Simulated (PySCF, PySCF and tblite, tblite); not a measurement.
# C₄H₈: conformers and averaged spectra, part 3 of 3

PySCF and tblite. Atoms count from 0. The steps go on from the part before.

## (14) Shieldings, conformer 2: wB97X-D/pcSseg-1

What the job is given:

```
{"job": {"xc": "wB97X-D", "basis": "pcSseg-1", "kind": "nmr", "pop": false}, "charge": 0, "multiplicity": 1}
C      1.561054     0.727159    -0.392056
C      1.032291    -0.452379    -0.063515
C     -0.399134    -0.866052    -0.220636
C     -1.329387     0.173078    -0.819666
H      2.622924     0.933305    -0.236602
H      0.962568     1.532246    -0.826476
H      1.691813    -1.215083     0.368852
H     -0.775944    -1.180108     0.769724
H     -0.425432    -1.788677    -0.828587
H     -1.361620     1.086186    -0.204766
H     -1.007600     0.464747    -1.831773
H     -2.355772    -0.214736    -0.894644
```

Log:

```text
coarse grid: 9304 points
cycle   1  E = -157.1011179633  dE =  3.033e-01  |g| = 2.292e-01  |ddm| = 2.832e+00
cycle   2  E = -157.1115349151  dE = -1.042e-02  |g| = 1.504e-01  |ddm| = 3.160e-01
cycle   3  E = -157.1171211905  dE = -5.586e-03  |g| = 2.133e-02  |ddm| = 1.190e-01
cycle   4  E = -157.1172430714  dE = -1.219e-04  |g| = 1.092e-02  |ddm| = 2.988e-02
cycle   5  E = -157.1172721113  dE = -2.904e-05  |g| = 1.645e-03  |ddm| = 8.827e-03
cycle   6  E = -157.1172730700  dE = -9.587e-07  |g| = 5.018e-04  |ddm| = 2.300e-03
final grid: 87808 points
cycle   7  E = -157.1448403753  dE = -1.391e-04  |g| = 2.991e-03  |ddm| = 3.345e-02
cycle   8  E = -157.1448427151  dE = -2.340e-06  |g| = 1.766e-03  |ddm| = 6.737e-03
cycle   9  E = -157.1448434074  dE = -6.923e-07  |g| = 5.110e-04  |ddm| = 1.642e-03
cycle  10  E = -157.1448434856  dE = -7.825e-08  |g| = 1.626e-04  |ddm| = 8.352e-04
cycle  11  E = -157.1448434921  dE = -6.424e-09  |g| = 3.792e-05  |ddm| = 1.577e-04
cycle  12  E = -157.1448434926  dE = -4.991e-10  |g| = 5.395e-06  |ddm| = 6.970e-05
converged SCF energy = -157.1448434926

GIAO shielding tensors (ppm)
atom      isotropic    diamagn.    paramagn.     s11        s22        s33       span
  0 C       64.967     255.443    -190.476    -51.921     77.389    169.432    221.353
  1 C       35.462     256.383    -220.920    -91.071     40.943    156.515    247.586
  2 C      157.392     247.215     -89.823    145.755    156.904    169.517     23.762
  3 C      173.606     247.656     -74.050    167.376    172.069    181.374     13.998
  4 H       26.086      29.241      -3.155     23.744     25.195     29.318      5.574
  5 H       26.147      32.189      -6.042     23.164     24.776     30.499      7.334
  6 H       25.135      30.840      -5.705     23.387     24.368     27.651      4.264
  7 H       29.410      30.684      -1.274     24.809     28.243     35.179     10.370
  8 H       29.408      29.660      -0.251     24.804     28.245     35.176     10.372
  9 H       30.325      31.002      -0.677     26.658     28.212     36.106      9.447
 10 H       30.332      30.114       0.217     26.677     28.189     36.128      9.451
 11 H       30.265      28.666       1.600     25.908     28.020     36.868     10.960
```

Run time: 5.6 s. Hardware: 1 thread of Arm Neoverse V2, shared host; peak memory 0.56 GiB.

Key values: HOMO -9.20 eV, LUMO 2.40 eV; dipole 0.48 D.

## (15) Single-point energy, conformer 2: OPBE/pcseg-1

Changed since step 14:

```diff
@@ -1,2 +1,2 @@
-{"job": {"xc": "wB97X-D", "basis": "pcSseg-1", "kind": "nmr", "pop": false}, "charge": 0, "multiplicity": 1}
+{"job": {"xc": "OPBE", "basis": "pcseg-1", "kind": "sp"}, "charge": 0, "multiplicity": 1}
 C      1.561054     0.727159    -0.392056
```

Log:

```text
coarse grid: 9304 points
cycle   1  E = -157.0495860070  dE =  7.422e-02  |g| = 4.365e-01  |ddm| = 3.178e+00
cycle   2  E = -156.9945282253  dE =  5.506e-02  |g| = 6.306e-01  |ddm| = 1.148e+00
cycle   3  E = -157.1063568216  dE = -1.118e-01  |g| = 3.606e-02  |ddm| = 6.826e-01
cycle   4  E = -157.1065860923  dE = -2.293e-04  |g| = 2.090e-02  |ddm| = 6.274e-02
cycle   5  E = -157.1066726742  dE = -8.658e-05  |g| = 1.155e-02  |ddm| = 2.929e-02
cycle   6  E = -157.1067062513  dE = -3.358e-05  |g| = 2.901e-03  |ddm| = 1.195e-02
cycle   7  E = -157.1067084706  dE = -2.219e-06  |g| = 5.147e-04  |ddm| = 3.450e-03
final grid: 87808 points
cycle   8  E = -157.1161578477  dE = -6.127e-05  |g| = 8.006e-03  |ddm| = 4.499e-02
cycle   9  E = -157.1161400267  dE =  1.782e-05  |g| = 1.138e-02  |ddm| = 1.911e-02
cycle  10  E = -157.1161756668  dE = -3.564e-05  |g| = 7.667e-04  |ddm| = 1.147e-02
cycle  11  E = -157.1161757514  dE = -8.465e-08  |g| = 5.017e-04  |ddm| = 1.132e-03
cycle  12  E = -157.1161758191  dE = -6.764e-08  |g| = 1.133e-04  |ddm| = 5.744e-04
cycle  13  E = -157.1161758223  dE = -3.291e-09  |g| = 4.021e-05  |ddm| = 1.512e-04
cycle  14  E = -157.1161758228  dE = -4.154e-10  |g| = 5.700e-06  |ddm| = 4.614e-05
converged SCF energy = -157.1161758228
```

Wall time 4 s (1 thread of Arm Neoverse V2, shared host); peak memory 0.44 GiB.

In short: HOMO -6.18 eV, LUMO -0.42 eV; dipole 0.50 D.

## (16) Averages: properties at wB97X-D/pcSseg-1

What the job is given:

```
{"job": {"study": "conf", "smiles": "C=CCC", "search": {"seed": 265, "n_embed": 90, "ff_keep": 14, "window": 3.0, "nmax": 8, "temps": [250, 273.15, 298.15, 323.15, 373.15], "t_ref": 298.15, "order": 0.002, "geom": true}, "level": {"nmr": {"xc": "wB97X-D", "basis": "pcSseg-1"}, "sp": {"xc": "OPBE", "basis": "pcseg-1"}, "change": "wB97X-D/pcSseg-1; energies OPBE/pcseg-1", "top": 4}, "kind": "conf"}, "charge": 0, "multiplicity": 1}
C      1.891306     0.105484     0.601944
C      0.829423    -0.489732     0.057351
C     -0.248141     0.196835    -0.721702
C     -1.630367     0.030061    -0.097334
H      2.638468    -0.459105     1.166251
H      2.054795     1.183769     0.500040
H      0.705611    -1.573261     0.190506
H     -0.265925    -0.215939    -1.746991
H     -0.003458     1.267159    -0.823365
H     -1.662224     0.465907     0.913003
H     -2.405289     0.521746    -0.704718
H     -1.902999    -1.033609    -0.007172
```

Log:

```text
conformer  sym    E(xTB)   E(DFT)   G(298.15 K)  weight  dipole/D
    1     C1      0.000    0.231    0.000   0.6468    0.415
    2     Cs      0.614    0.000    0.358   0.3532    0.501

mean shielding (ppm) by class
class atoms           250 K   273.15 K   298.15 K   323.15 K   373.15 K
  0 C  0             63.022     63.006     62.993     62.983     62.968
  1 C  1             34.522     34.515     34.508     34.503     34.496
  2 C  2            154.706    154.685    154.666    154.652    154.632
  3 C  3            169.949    169.919    169.894    169.875    169.848
  4 H  4             26.149     26.149      26.15      26.15      26.15
  5 H  5             26.077     26.077     26.076     26.076     26.075
  6 H  6             25.325     25.326     25.328     25.329      25.33
  7 H  7,8           29.424     29.424     29.425     29.425     29.425
  8 H  9,10,11       30.347     30.348     30.348     30.348     30.348
```

Hardware: 1 thread of Arm Neoverse V2, shared host.

Against the first level, at 298 K (shifts, ppm; largest changes first):

```csv
atoms,WP04/pcSseg-1 in chloroform,wB97X-D/pcSseg-1,change
C2,32.7,29.9,-2.8
C3,16.9,14.6,-2.3
C0,119.5,121.5,+2.1
C1,149.5,150.0,+0.6
H5,5.03,5.30,+0.28
H6,5.80,6.05,+0.25
H4,4.98,5.23,+0.25
"H7, H8",1.98,1.95,-0.03
"H9, H10, H11",1.03,1.03,+0.01
```

Weights: from PBE0/def2-TZVP in chloroform energies 1: 70 %, 2: 30 %; from OPBE/pcseg-1 energies 1: 65 %, 2: 35 % (with a dispersion term where the level has one and the same thermal terms, so they don't follow from the SCF energies alone).

## (17) Results

This closing draws on all 3 parts.

```
                                         quantity                                                value
                                       conformers  2; the first in weight is no. 1 (C1), 70 % at 298 K
                          root-mean-square dipole                                               0.57 D
averaged ¹³C shifts (WP04/pcSseg-1 in chloroform)                         149.5, 119.5, 32.7, 16.9 ppm
 averaged ¹H shifts (WP04/pcSseg-1 in chloroform)                     5.80, 5.03, 4.98, 1.98, 1.03 ppm
```

What this shows: Conformer 1 leads with 70 % at 298 K, and its share goes from 70 % at 250 K to 70 % at 373 K. It is not the lowest in DFT energy (no. 2 is): its mirror image counts too, which doubles its weight. Among conformers over 5 %, C3 differs by 5.0 ppm, while the average moves by 0.0 ppm from 250 to 373 K. Against 2 measured ¹³C shifts the average misses by 4.4 ppm, the leading conformer alone by 5.7 ppm. Against 2 measured ¹H shifts the average misses by 0.02 ppm, the leading conformer alone by 0.02 ppm. Vibration is missing from the shifts, so part of that gap is not the functional's. Among vicinal couplings, H6–H7 differs most between the conformers listed (8.4 for no. 1, 4.5 for no. 2; average 7.2 Hz). Going from WP04/pcSseg-1 in chloroform to wB97X-D/pcSseg-1 moves C2 most, by 2.8 ppm; the energies behind both averages, dispersion terms included where typed, rank the same conformer first.
